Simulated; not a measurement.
Input (CCSD(T)/aug-cc-pV(D+d)Z): A basis named .json is the Basis Set Exchange file of that set.

Input:
```yaml
crystal:
  periodic: [false, false, false]
  atoms:
    - {symbol: C, position_ang: [0.01969800, -0.00797679, 0.73352803]}
    - {symbol: Cl, position_ang: [-0.01247615, 1.72980929, -0.06722393]}
    - {symbol: Cl, position_ang: [1.49955960, -0.85425955, -0.13592839]}
    - {symbol: Cl, position_ang: [-1.49403568, -0.87273440, -0.05573993]}
basis:
  gaussian:
    orbitals: aug-cc-pV_D+d_Z.json
total_charge: -1
magnetization: {spin_polarized: false}
correlation: {method: ccsd_t, electrons: outside_noble_gas}
output: {forces: true}
```

End of the output:

```
cycle   7  -17.64951286 eV  change   -2.8e-4 eV  update   7.3e-4
cycle   8  -17.64961697 eV  change   -1.0e-4 eV  update   2.8e-4
cycle   9  -17.64966924 eV  change   -5.2e-5 eV  update   1.2e-4
cycle  10  -17.64961034 eV  change    5.9e-5 eV  update   4.7e-5
cycle  11  -17.64963055 eV  change   -2.0e-5 eV  update   1.7e-5
cycle  12  -17.64964057 eV  change   -1.0e-5 eV  update   5.9e-6
cycle  13  -17.64964405 eV  change   -3.5e-6 eV  update   2.1e-6
perturbative correction -0.75873721 eV, -0.0278830781 hartree
the calculation of the forces begins
Total energy: -38559.67387203 eV, -1417.0418781112 hartree
Atom 0 at     0.019698    -0.007977     0.733528 Å, force     0.004315    -0.001747     0.160670 eV/Å
Atom 1 at    -0.012476     1.729809    -0.067224 Å, force    -0.001521     0.014622    -0.053402 eV/Å
Atom 2 at     1.499560    -0.854260    -0.135928 Å, force     0.010758    -0.006363    -0.053960 eV/Å
Atom 3 at    -1.494036    -0.872734    -0.055740 Å, force    -0.013552    -0.006513    -0.053309 eV/Å
Dipole moment:    -0.004060     0.001644    -0.151199 e Å
```
